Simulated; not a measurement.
The input, for the program:

```yaml
crystal:
  periodic: [false, false, false]
  atoms:
    - {symbol: Ga, position_ang: [0.000000, 0.027726, -0.045695]}
    - {symbol: H, position_ang: [0.000000, -1.477599, -0.541473]}
    - {symbol: H, position_ang: [0.405418, -0.220158, 1.851181]}
    - {symbol: H, position_ang: [-0.405418, -0.220158, 1.851181]}
basis:
  gaussian: {orbitals: cc-pVDZ}
correlation: {method: sc_nevpt2, electrons: valence, active_space: {window: {electrons: 14, orbitals: 7}}}
output: {forces: true}
```

```sh
$ dft run in.yaml --threads 1 --pin off --events-out ev --progress --plain --max-ram 2393MiB
```

Output:

```
452 factors; integrals over basis functions are off by at most 9.1e-4 eV
mean field evaluation 1: about -52377.4212 eV, gradient 9.3e0 eV
mean field evaluation 2: about -52377.4242 eV, gradient 9.3e0 eV
mean field evaluation 4: about -52377.9267 eV, gradient 4.8e-1 eV
mean field evaluation 8: about -52377.9287 eV, gradient 1.3e-6 eV
mean field -52377.92874812 eV, -1924.8533784581 hartree, gradient 4.6e-6 eV, S^2 0.000000; 0 other end points of the search recorded, 0 dependent functions left out; unrestricted orbitals would lower it
reference -52377.92874812 eV, -1924.8533784581 hartree; 17, 17 occupied and 25, 25 virtual orbitals, 452 factors
state -52377.92874812 eV, -1924.8533784581 hartree
state -52377.92874812 eV, -1924.8533784581 hartree; corrected -52380.08820632 eV, -1924.9327370832 hartree
WARN: 7 active orbitals are nearly empty or full. The corrections depend on them more than the energy does, and are more stable in an active space without them
the calculation of the forces begins
Error: an active orbital is full or empty, and SC-NEVPT2 has no forces then: leave it out of the active space
```

The run gave no result to rely on (stopped by an error).

Ran on 1 thread of Intel Xeon 6975P-C, shared host: 0.72 s wall, 0.16 GiB peak host memory.
